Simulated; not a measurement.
Input (PBE0/def2-SVP):

Input:
```yaml
crystal:
  periodic: [false, false, false]
  atoms:
    - {symbol: C, position_ang: [0.01091998, 0.21658882, 0.95978002]}
    - {symbol: C, position_ang: [-0.00015083, 0.23216616, -0.35161891]}
    - {symbol: F, position_ang: [0.00546660, -0.79615711, 1.78204925]}
    - {symbol: F, position_ang: [0.00746909, 1.34330003, -1.06320299]}
    - {symbol: F, position_ang: [-0.02011512, -0.84631291, -1.12428700]}
basis:
  gaussian:
    orbitals: def2-SVP
hamiltonian:
  xc: {name: PBE0}
magnetization: {spin_polarized: true, initial_magnetization: 1}
```

End of the output:

```
WARN dft: RAYON_NUM_THREADS=4 ignored (pool sized by the plan → 4); use --threads N
Functional definition: PBE0
integrals: 0.02 GiB planned
681 factors; integrals over basis functions are off by at most 1.4e-3 eV
mean field: 0.32 GiB planned
mean field evaluation 1: about -10201.2421 eV, gradient 1.7e1 eV
mean field evaluation 2: about -10201.5946 eV, gradient 1.6e1 eV
mean field evaluation 4: about -10202.3328 eV, gradient 7.7e-1 eV
mean field evaluation 8: about -10202.5410 eV, gradient 2.3e-1 eV
mean field evaluation 16: about -10202.5425 eV, gradient 7.2e-4 eV
mean field -10202.54248996 eV, -374.9365209745 hartree, gradient 6.6e-5 eV, S^2 0.764744; 1 other end points of the search recorded, 0 dependent functions left out
reference -10202.54250007 eV, -374.9365213460 hartree; 20, 19 occupied and 50, 51 virtual orbitals, 681 factors
Total energy: -10202.54250007 eV, -374.9365213460 hartree
```
